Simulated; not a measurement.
in.yaml

```yaml
crystal:
  periodic: [false, false, false]
  atoms:
    - {symbol: Ge, position_ang: [0.001576, 0.002245, 0.296910]}
    - {symbol: B, position_ang: [0.000743, -0.007235, -1.771738]}
    - {symbol: H, position_ang: [0.048707, 1.440863, 0.889888]}
    - {symbol: H, position_ang: [1.182135, -0.779972, 0.791292]}
    - {symbol: H, position_ang: [-1.332659, -0.763793, 0.739802]}
    - {symbol: H, position_ang: [-0.032744, 1.002849, -2.435481]}
    - {symbol: H, position_ang: [0.013012, -0.984103, -2.379804]}
basis:
  gaussian: {orbitals: def2-SVP}
magnetization: {spin_polarized: true, initial_magnetization: 0}
correlation: {method: ccsd_t, electrons: outside_noble_gas}
scf: {lower_state_search: off}
```

```sh
$ dft run in.yaml --threads 1 --pin off --events-out ev --progress --plain --max-ram 2393MiB
```

Output:

```
these checks for a lower state are left out or cut short: stability, starts, cluster_reference, orbital_swaps, neighbouring_geometries, increment
718 factors; integrals over basis functions are off by at most 1.3e-3 eV
mean field evaluation 1: about -57214.5703 eV, gradient 9.1e0 eV
mean field evaluation 2: about -57214.5871 eV, gradient 9.1e0 eV
mean field evaluation 4: about -57215.4448 eV, gradient 1.4e0 eV
mean field evaluation 8: about -57215.4511 eV, gradient 3.1e-4 eV
mean field -57215.45111836 eV, -2102.6290465741 hartree, gradient 1.4e-6 eV, S^2 0.000000; 0 other end points of the search recorded, 0 dependent functions left out
15 core orbitals not correlated: weight in the atoms' cores, before any rotation towards them, 0.999 or more for the frozen orbitals, at most 0.000 for the correlated occupied ones
reference -57215.45111836 eV, -2102.6290465741 hartree; 6, 6 occupied and 50, 50 virtual orbitals, 718 factors
second order -5.05302293 eV of doubles, -0.00000000 eV of singles
cycle   1  -5.92342843 eV  change   -8.7e-1 eV  update   6.6e-2
cycle   2  -6.21835182 eV  change   -2.9e-1 eV  update   2.2e-2
cycle   3  -6.23202891 eV  change   -1.4e-2 eV  update   6.1e-3
cycle   4  -6.23049910 eV  change    1.5e-3 eV  update   2.2e-3
cycle   5  -6.22976422 eV  change    7.3e-4 eV  update   9.4e-4
cycle   6  -6.22960679 eV  change    1.6e-4 eV  update   3.1e-4
cycle   7  -6.22963649 eV  change   -3.0e-5 eV  update   9.7e-5
cycle   8  -6.22966755 eV  change   -3.1e-5 eV  update   2.7e-5
cycle   9  -6.22966252 eV  change    5.0e-6 eV  update   6.5e-6
perturbative correction -0.13620047 eV, -0.0050052750 hartree
Total energy: -57221.81698135 eV, -2102.8629877240 hartree
Checks for a lower state left out: stability, starts, cluster_reference, orbital_swaps, neighbouring_geometries, increment
```

Ran on 1 thread of Arm Neoverse V2, shared host: 2 s wall, 0.22 GiB peak host memory.
